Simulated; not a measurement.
Born–Oppenheimer molecular dynamics of CH$_{4}$BCl (7 atoms, charge 0, multiplicity 1). It starts at the highest image of a converged band. Of that band: Neighbouring images differ by up to 2.1 eV, so the band resolves the path poorly. A vibrational analysis at the climbing image gives one clearly imaginary mode, 1201i cm⁻¹: a first-order saddle point.

Method: RKS PBE-D4/def2-SVP.

| Item | Value |
| --- | --- |
| ensemble | NVE (velocity Verlet) |
| time step | 0.5 fs |
| steps asked | 200 |
| starting velocities drawn for | 100 K |
| seed | 8744 |

First frame:

```xyz
7
Properties=species:S:1:pos:R:3
B -0.345 0.103 0.542
H 0.741 0.309 1.141
C 1.727 0.015 0.066
H 1.765 -1.040 -0.263
H 1.735 0.728 -0.779
H 2.532 0.239 0.795
Cl -0.983 -0.354 -1.002
```

Task: What does the run give?

Result: All steps were run.

```
steps done                                               : 200
time covered                                             : 100 fs
mean temperature over the second half                    : 1669 K
spread of the potential energy over the second half      : 4.1 meV per atom
mean potential energy of the second half above the start : -144.9 meV per atom
```

The conserved energy stayed within 0.2 meV per atom of its start (net change -0.034 meV per atom), so the integration is sound. The system heated up, since it started high on the potential surface and ran downhill. A run of 0.1 ps of so small a system gives no equilibrium averages. The orbitals stay closed-shell, which can raise the energy where a bond breaks towards radicals; this wasn't checked here.

Task: What happens to the structure?

Result: The step under study would form H2–C3 and break B1–H2, B1–C3. These pairs go: H2–C3 1.49 → 1.11 Å, B1–H2 1.26 → 6.75 Å, B1–C3 2.13 → 6.26 Å. In the last frame they stand as after the step (other bonds may differ from the relaxed reactants and products). It ends as BCl + CH4. Pairs count as bonded within 1.25 times the sum of covalent radii (0.12 Å more for H–H). The details hang on the random start.

Task: How do temperature and energy run in time?

Result: 
```tsv
time (fs)	T (K)	potential energy less start (eV)	conserved less start (meV/atom)
0.0	100	0.000	0.00
3.0	86	0.009	0.06
6.0	187	-0.056	0.02
9.0	328	-0.147	-0.02
12.0	411	-0.200	0.09
15.0	832	-0.474	-0.10
18.0	1017	-0.593	0.03
21.0	1265	-0.753	-0.02
24.0	1426	-0.858	-0.12
27.0	1481	-0.893	-0.09
30.0	1489	-0.897	0.03
33.0	1563	-0.946	-0.01
36.0	1622	-0.984	-0.05
39.0	1712	-1.043	-0.18
42.0	1636	-0.992	0.04
45.0	1764	-1.076	-0.09
48.0	1681	-1.021	0.11
51.0	1757	-1.072	-0.10
54.0	1637	-0.993	0.04
57.0	1753	-1.069	-0.14
60.0	1736	-1.058	-0.07
63.0	1707	-1.039	-0.02
66.0	1648	-1.000	0.01
69.0	1628	-0.987	-0.02
72.0	1655	-1.006	-0.11
75.0	1605	-0.973	-0.03
78.0	1620	-0.983	-0.06
81.0	1629	-0.988	0.01
84.0	1667	-1.012	0.00
87.0	1691	-1.028	-0.04
90.0	1677	-1.019	-0.04
93.0	1692	-1.030	-0.13
96.0	1635	-0.992	-0.01
99.0	1672	-1.016	-0.04
```

Run time: 87 s on 1 thread of AMD EPYC 9R45 96-Core Processor (Zen 5), with other jobs on the host, peak memory 0.12 GiB.
